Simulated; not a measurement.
Born–Oppenheimer molecular dynamics of CH₆AlF (9 atoms, charge 0, multiplicity 1). It starts from a rough guess of a transition structure, not a stationary point.

These are results of UKS PBE-D4/6-31G* in the program, not measurements.

```
ensemble                      : NVE (velocity Verlet)
time step                     : 0.5 fs
steps asked                   : 150
starting velocities drawn for : 300 K
seed                          : 863973
```

First frame:

```xyz
9
Properties=species:S:1:pos:R:3
Al -0.348 -1.165 0.173
C -0.003 1.084 -0.090
H -1.055 -2.008 -0.899
H -0.668 -1.462 1.649
H 0.914 0.050 -0.284
F 1.667 -0.898 -0.387
H 0.556 1.703 0.614
H -1.043 1.097 0.276
H -0.020 1.600 -1.052
```

(1) What does the run give?

(2) What happens to the structure?

(3) How do temperature and energy run in time?

## Answers

(1) The run went to its last step.

```json
{
 "steps done": "150",
 "time covered": "75 fs",
 "mean temperature over the second half": "1858 K",
 "spread of the potential energy over the second half": "22.1 meV per atom",
 "mean potential energy of the second half above the start": "-156.6 meV per atom"
}
```

The conserved energy stayed within 0.32 meV per atom of its start (net change 0.17 meV per atom), so the integration is sound. The system heated up, since it started high on the potential surface and ran downhill. A run of 0.075 ps of so small a system gives no equilibrium averages. The orbitals stay closed-shell, which can raise the energy where a bond breaks towards radicals; this wasn't checked here.

(2) The step under study would form Al1–F6, C2–H5 and break Al1–C2, H5–F6. These pairs go: Al1–F6 2.11 → 1.52 Å, C2–H5 1.40 → 1.20 Å, Al1–C2 2.29 → 4.00 Å, H5–F6 1.21 → 4.28 Å. In the last frame they stand as after the step (other bonds may differ from the relaxed reactants and products). Also parted: Al1–H5 1.81 → 3.90 Å. It ends as AlFH2 + CH4. Pairs count as bonded within 1.25 times the sum of covalent radii (0.12 Å more for H–H). This is one draw of velocities; another would differ in detail.

(3) 
```csv
time (fs),T (K),potential energy less start (eV),conserved less start (meV/atom)
0.0,300,0.000,0.00
3.5,172,0.117,0.17
7.0,372,-0.066,-0.05
10.5,434,-0.120,0.06
14.0,684,-0.346,0.15
17.5,1049,-0.679,-0.10
21.0,1214,-0.825,0.20
24.5,1704,-1.270,0.03
28.0,1742,-1.306,-0.11
31.5,1510,-1.093,0.17
35.0,1481,-1.067,0.14
38.5,1872,-1.424,-0.14
42.0,2042,-1.575,0.15
45.5,2092,-1.622,-0.05
49.0,1858,-1.411,-0.12
52.5,1521,-1.103,0.22
56.0,1698,-1.267,-0.17
59.5,1708,-1.275,-0.14
63.0,1734,-1.296,0.18
66.5,2263,-1.779,-0.31
70.0,2095,-1.626,-0.16
73.5,1627,-1.200,0.16
```

The run took 8.6 min on 1 thread of Intel(R) Xeon(R) Platinum 8259CL CPU @ 2.50GHz (Skylake/Cascade Lake) (shared host), peak memory 0.17 GiB.
